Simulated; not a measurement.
Geometry (Å), basis def2-TZVP:
```xyz
6

C     -0.50823    -0.00428    -0.00074
S      1.10287     0.75125    -0.06393
H     -0.59200    -0.55645     0.98385
H     -1.26469     0.79041    -0.02416
H     -0.66339    -0.70268    -0.83173
H      1.88183    -0.30380     0.01871
```

Output of a run of the program:

```
WARN dft: RAYON_NUM_THREADS=1 ignored (pool sized by the plan → 1); use --threads N
Functional definition: B3LYP
integrals: 0.02 GiB planned
627 factors; their error is unknown
mean field: 0.28 GiB planned
mean field evaluation 1: about -11935.1401 eV, gradient 1.8e1 eV
mean field evaluation 2: about -11933.7701 eV, gradient 2.4e1 eV
mean field evaluation 4: about -11936.6764 eV, gradient 8.3e-1 eV
mean field evaluation 8: about -11936.6804 eV, gradient 5.2e-2 eV
mean field evaluation 16: about -11936.6898 eV, gradient 3.0e-4 eV
mean field -11936.68984230 eV, -438.6652607255 hartree, gradient 2.9e-5 eV, S^2 0.751059; 2 other end points of the search recorded, 0 dependent functions left out
the calculation of the forces begins
reference -11936.69004511 eV, -438.6652681785 hartree; 14, 13 occupied and 78, 79 virtual orbitals, 627 factors
relax step   1: F+E_penalty+E_count = -11936.83321058 eV  Δ(F+E_penalty+E_count) = +0.000e0 eV  max|allowed force component| = 3.876e0 eV/Å  Δτ_max = 0.0000 Å  (40 SCF iters, accepted)
these checks for a lower state are left out or cut short: starts, cluster_reference, orbital_swaps, neighbouring_geometries, increment
integrals: 0.02 GiB planned
627 factors; their error is unknown
mean field: 0.28 GiB planned
mean field -11937.08102795 eV, -438.6796365330 hartree, gradient 1.8e-5 eV, S^2 0.751798; 0 other end points of the search recorded, 0 dependent functions left out
the calculation of the forces begins
reference -11937.08125620 eV, -438.6796449211 hartree; 14, 13 occupied and 78, 79 virtual orbitals, 627 factors
relax step   2: F+E_penalty+E_count = -11937.22537261 eV  Δ(F+E_penalty+E_count) = -3.922e-1 eV  max|allowed force component| = 1.579e0 eV/Å  Δτ_max = 0.1956 Å  (37 SCF iters, accepted)
these checks for a lower state are left out or cut short: starts, cluster_reference, orbital_swaps, neighbouring_geometries, increment
integrals: 0.02 GiB planned
627 factors; their error is unknown
mean field: 0.28 GiB planned
mean field evaluation 32: about -11937.0768 eV, gradient 4.0e0 eV
mean field -11937.21101771 eV, -438.6844135687 hartree, gradient 2.9e-5 eV, S^2 0.752630; 0 other end points of the search recorded, 0 dependent functions left out
the calculation of the forces begins
reference -11937.21126289 eV, -438.6844225788 hartree; 14, 13 occupied and 78, 79 virtual orbitals, 627 factors
relax step   3: F+E_penalty+E_count = -11937.35451633 eV  Δ(F+E_penalty+E_count) = -1.291e-1 eV  max|allowed force component| = 5.196e-1 eV/Å  Δτ_max = 0.0799 Å  (33 SCF iters, accepted)
these checks for a lower state are left out or cut short: starts, cluster_reference, orbital_swaps, neighbouring_geometries, increment
integrals: 0.02 GiB planned
627 factors; their error is unknown
mean field: 0.28 GiB planned
mean field -11937.25834355 eV, -438.6861527612 hartree, gradient 2.7e-5 eV, S^2 0.753329; 0 other end points of the search recorded, 0 dependent functions left out
the calculation of the forces begins
reference -11937.25857538 eV, -438.6861612808 hartree; 14, 13 occupied and 78, 79 virtual orbitals, 627 factors
relax step   4: F+E_penalty+E_count = -11937.40250058 eV  Δ(F+E_penalty+E_count) = -4.798e-2 eV  max|allowed force component| = 5.253e-1 eV/Å  Δτ_max = 0.0732 Å  (33 SCF iters, accepted)
these checks for a lower state are left out or cut short: starts, cluster_reference, orbital_swaps, neighbouring_geometries, increment
integrals: 0.02 GiB planned
627 factors; their error is unknown
mean field: 0.28 GiB planned
mean field -11937.34056631 eV, -438.6891743918 hartree, gradient 2.3e-5 eV, S^2 0.754337; 0 other end points of the search recorded, 0 dependent functions left out
the calculation of the forces begins
reference -11937.34078932 eV, -438.6891825874 hartree; 14, 13 occupied and 78, 79 virtual orbitals, 627 factors
relax step   5: F+E_penalty+E_count = -11937.49753549 eV  Δ(F+E_penalty+E_count) = -9.503e-2 eV  max|allowed force component| = 7.813e-1 eV/Å  Δτ_max = 0.1952 Å  (36 SCF iters, accepted)
these checks for a lower state are left out or cut short: starts, cluster_reference, orbital_swaps, neighbouring_geometries, increment
integrals: 0.02 GiB planned
627 factors; their error is unknown
[...]
integrals: 0.02 GiB planned
627 factors; their error is unknown
mean field: 0.28 GiB planned
mean field evaluation 96: about -11937.3119 eV, gradient 3.1e0 eV
mean field -11937.39789828 eV, -438.6912813028 hartree, gradient 2.6e-5 eV, S^2 0.754790; 0 other end points of the search recorded, 0 dependent functions left out
the calculation of the forces begins
reference -11937.39813353 eV, -438.6912899480 hartree; 14, 13 occupied and 78, 79 virtual orbitals, 627 factors
relax step  12: F+E_penalty+E_count = -11937.55507406 eV  Δ(F+E_penalty+E_count) = +3.529e-4 eV  max|allowed force component| = 3.334e-1 eV/Å  Δτ_max = 0.1257 Å  (31 SCF iters, rejected (line search))
these checks for a lower state are left out or cut short: starts, cluster_reference, orbital_swaps, neighbouring_geometries, increment
integrals: 0.02 GiB planned
627 factors; their error is unknown
mean field: 0.28 GiB planned
mean field -11937.39866602 eV, -438.6913095168 hartree, gradient 1.1e-5 eV, S^2 0.754779; 0 other end points of the search recorded, 0 dependent functions left out
the calculation of the forces begins
reference -11937.39890292 eV, -438.6913182228 hartree; 14, 13 occupied and 78, 79 virtual orbitals, 627 factors
relax step  13: F+E_penalty+E_count = -11937.55609323 eV  Δ(F+E_penalty+E_count) = -6.663e-4 eV  max|allowed force component| = 1.685e-2 eV/Å  Δτ_max = 0.0298 Å  (33 SCF iters, accepted)
these checks for a lower state are left out or cut short: starts, cluster_reference, orbital_swaps, neighbouring_geometries, increment
integrals: 0.02 GiB planned
627 factors; their error is unknown
mean field: 0.28 GiB planned
mean field -11937.40103515 eV, -438.6913965806 hartree, gradient 1.2e-5 eV, S^2 0.754697; 0 other end points of the search recorded, 0 dependent functions left out
the calculation of the forces begins
reference -11937.40127032 eV, -438.6914052231 hartree; 14, 13 occupied and 78, 79 virtual orbitals, 627 factors
relax step  14: F+E_penalty+E_count = -11937.55814319 eV  Δ(F+E_penalty+E_count) = -2.050e-3 eV  max|allowed force component| = 8.815e-2 eV/Å  Δτ_max = 0.0978 Å  (32 SCF iters, accepted)
these checks for a lower state are left out or cut short: starts, cluster_reference, orbital_swaps, neighbouring_geometries, increment
integrals: 0.02 GiB planned
627 factors; their error is unknown
mean field: 0.28 GiB planned
mean field -11937.40029128 eV, -438.6913692439 hartree, gradient 1.7e-5 eV, S^2 0.754639; 0 other end points of the search recorded, 0 dependent functions left out
the calculation of the forces begins
reference -11937.40052689 eV, -438.6913779025 hartree; 14, 13 occupied and 78, 79 virtual orbitals, 627 factors
relax step  15: F+E_penalty+E_count = -11937.55709703 eV  Δ(F+E_penalty+E_count) = +1.046e-3 eV  max|allowed force component| = 2.860e-1 eV/Å  Δτ_max = 0.1466 Å  (32 SCF iters, rejected (line search))
these checks for a lower state are left out or cut short: starts, cluster_reference, orbital_swaps, neighbouring_geometries, increment
integrals: 0.02 GiB planned
627 factors; their error is unknown
mean field: 0.28 GiB planned
mean field evaluation 128: about -11937.4021 eV, gradient 1.2e-3 eV
mean field -11937.40212390 eV, -438.6914365916 hartree, gradient 1.7e-5 eV, S^2 0.754621; 0 other end points of the search recorded, 0 dependent functions left out
the calculation of the forces begins
reference -11937.40236035 eV, -438.6914452808 hartree; 14, 13 occupied and 78, 79 virtual orbitals, 627 factors
relax step  16: F+E_penalty+E_count = -11937.55861686 eV  Δ(F+E_penalty+E_count) = -4.737e-4 eV  max|allowed force component| = 5.134e-2 eV/Å  Δτ_max = 0.0606 Å  (33 SCF iters, accepted)
these checks for a lower state are left out or cut short: starts, cluster_reference, orbital_swaps, neighbouring_geometries, increment
integrals: 0.02 GiB planned
627 factors; their error is unknown
mean field: 0.28 GiB planned
mean field -11937.40465489 eV, -438.6915296037 hartree, gradient 1.3e-5 eV, S^2 0.754599; 0 other end points of the search recorded, 0 dependent functions left out
the calculation of the forces begins
reference -11937.40489030 eV, -438.6915382550 hartree; 14, 13 occupied and 78, 79 virtual orbitals, 627 factors
relax step  17: F+E_penalty+E_count = -11937.56140510 eV  Δ(F+E_penalty+E_count) = -2.788e-3 eV  max|allowed force component| = 3.675e-2 eV/Å  Δτ_max = 0.0740 Å  (33 SCF iters, accepted)
these checks for a lower state are left out or cut short: starts, cluster_reference, orbital_swaps, neighbouring_geometries, increment
integrals: 0.02 GiB planned
627 factors; their error is unknown
mean field: 0.28 GiB planned
mean field -11937.40620531 eV, -438.6915865806 hartree, gradient 1.6e-5 eV, S^2 0.754630; 0 other end points of the search recorded, 0 dependent functions left out
the calculation of the forces begins
reference -11937.40644230 eV, -438.6915952897 hartree; 14, 13 occupied and 78, 79 virtual orbitals, 627 factors
relax step  18: F+E_penalty+E_count = -11937.56291786 eV  Δ(F+E_penalty+E_count) = -1.513e-3 eV  max|allowed force component| = 1.281e-1 eV/Å  Δτ_max = 0.1099 Å  (32 SCF iters, accepted)
these checks for a lower state are left out or cut short: starts, cluster_reference, orbital_swaps, neighbouring_geometries, increment
integrals: 0.02 GiB planned
627 factors; their error is unknown
mean field: 0.28 GiB planned
mean field -11937.40705422 eV, -438.6916177773 hartree, gradient 1.4e-5 eV, S^2 0.754467; 0 other end points of the search recorded, 0 dependent functions left out
the calculation of the forces begins
reference -11937.40729039 eV, -438.6916264565 hartree; 14, 13 occupied and 78, 79 virtual orbitals, 627 factors
relax step  19: F+E_penalty+E_count = -11937.56374669 eV  Δ(F+E_penalty+E_count) = -8.288e-4 eV  max|allowed force component| = 9.529e-2 eV/Å  Δτ_max = 0.0367 Å  (32 SCF iters, accepted)
these checks for a lower state are left out or cut short: starts, cluster_reference, orbital_swaps, neighbouring_geometries, increment
integrals: 0.02 GiB planned
627 factors; their error is unknown
mean field: 0.28 GiB planned
mean field -11937.40799024 eV, -438.6916521755 hartree, gradient 1.3e-5 eV, S^2 0.754481; 0 other end points of the search recorded, 0 dependent functions left out
the calculation of the forces begins
reference -11937.40822768 eV, -438.6916609012 hartree; 14, 13 occupied and 78, 79 virtual orbitals, 627 factors
relax step  20: F+E_penalty+E_count = -11937.56476643 eV  Δ(F+E_penalty+E_count) = -1.020e-3 eV  max|allowed force component| = 8.878e-2 eV/Å  Δτ_max = 0.0323 Å  (33 SCF iters, accepted)
these checks for a lower state are left out or cut short: starts, cluster_reference, orbital_swaps, neighbouring_geometries, increment
integrals: 0.02 GiB planned
627 factors; their error is unknown
mean field: 0.28 GiB planned
mean field evaluation 160: about -11937.3974 eV, gradient 2.1e-3 eV
mean field -11937.40848518 eV, -438.6916703644 hartree, gradient 1.0e-5 eV, S^2 0.754511; 0 other end points of the search recorded, 0 dependent functions left out
the calculation of the forces begins
reference -11937.40872326 eV, -438.6916791136 hartree; 14, 13 occupied and 78, 79 virtual orbitals, 627 factors
relax step  21: F+E_penalty+E_count = -11937.56519412 eV  Δ(F+E_penalty+E_count) = -4.277e-4 eV  max|allowed force component| = 1.466e-2 eV/Å  Δτ_max = 0.0177 Å  (33 SCF iters, accepted)
these checks for a lower state are left out or cut short: starts, cluster_reference, orbital_swaps, neighbouring_geometries, increment
integrals: 0.02 GiB planned
627 factors; their error is unknown
mean field: 0.28 GiB planned
mean field -11937.40856530 eV, -438.6916733088 hartree, gradient 1.1e-5 eV, S^2 0.754516; 0 other end points of the search recorded, 0 dependent functions left out
the calculation of the forces begins
reference -11937.40880390 eV, -438.6916820770 hartree; 14, 13 occupied and 78, 79 virtual orbitals, 627 factors
relax step  22: F+E_penalty+E_count = -11937.56526668 eV  Δ(F+E_penalty+E_count) = -7.256e-5 eV  max|allowed force component| = 7.623e-3 eV/Å  Δτ_max = 0.0245 Å  (33 SCF iters, accepted)
these checks for a lower state are left out or cut short: starts, cluster_reference, orbital_swaps, neighbouring_geometries, increment
integrals: 0.02 GiB planned
627 factors; their error is unknown
mean field: 0.28 GiB planned
mean field -11937.40858194 eV, -438.6916739202 hartree, gradient 1.9e-5 eV, S^2 0.754512; 0 other end points of the search recorded, 0 dependent functions left out
the calculation of the forces begins
reference -11937.40882058 eV, -438.6916826900 hartree; 14, 13 occupied and 78, 79 virtual orbitals, 627 factors
relax step  23: F+E_penalty+E_count = -11937.56527455 eV  Δ(F+E_penalty+E_count) = -7.868e-6 eV  max|allowed force component| = 1.745e-3 eV/Å  Δτ_max = 0.0035 Å  (26 SCF iters, accepted)
integrals: 0.02 GiB planned
627 factors; their error is unknown
mean field: 0.28 GiB planned
mean field evaluation 192: about -11937.4086 eV, gradient 1.6e-3 eV
mean field -11937.40858194 eV, -438.6916739202 hartree, gradient 2.4e-5 eV, S^2 0.754512; 1 other end points of the search recorded, 0 dependent functions left out
the calculation of the forces begins
reference -11937.40882058 eV, -438.6916826900 hartree; 14, 13 occupied and 78, 79 virtual orbitals, 627 factors
Total energy: -11937.56551319 eV, -438.6974410370 hartree
Atom 0 at    -0.524172     0.005698    -0.086519 Å, force    -0.000321     0.001420    -0.001745 eV/Å
Atom 1 at     1.003402     0.878955    -0.566245 Å, force    -0.001120    -0.000368    -0.000262 eV/Å
Atom 2 at    -0.275718    -0.781462     0.636152 Å, force    -0.000609    -0.000766     0.001080 eV/Å
Atom 3 at    -1.249824     0.680930     0.380373 Å, force     0.001117    -0.001152    -0.000066 eV/Å
Atom 4 at    -1.012790    -0.463752    -0.947572 Å, force     0.001235     0.000826     0.001027 eV/Å
Atom 5 at     2.015496    -0.345926     0.665801 Å, force    -0.000301     0.000040    -0.000034 eV/Å
Dipole moment:    -0.788697     0.054642    -0.186756 e Å
```

**Question.** Write an input that produces this run.

**Answer.** This is not unique; one that fits is 
Input:
```yaml
crystal:
  periodic: [false, false, false]
  atoms:
    - {symbol: C, position_ang: [-0.50823153, -0.00428341, -0.00074237]}
    - {symbol: S, position_ang: [1.10287140, 0.75125130, -0.06393431]}
    - {symbol: H, position_ang: [-0.59199869, -0.55644747, 0.98384717]}
    - {symbol: H, position_ang: [-1.26469329, 0.79041147, -0.02416402]}
    - {symbol: H, position_ang: [-0.66338669, -0.70268443, -0.83172837]}
    - {symbol: H, position_ang: [1.88183347, -0.30380476, 0.01871141]}
basis:
  gaussian:
    orbitals: def2-TZVP
hamiltonian:
  xc: b3lyp
  dispersion: d3bj
total_charge: -1
magnetization: {spin_polarized: true, initial_magnetization: 1}
relax: {f_tol: 0.002, max_steps: 150}
```
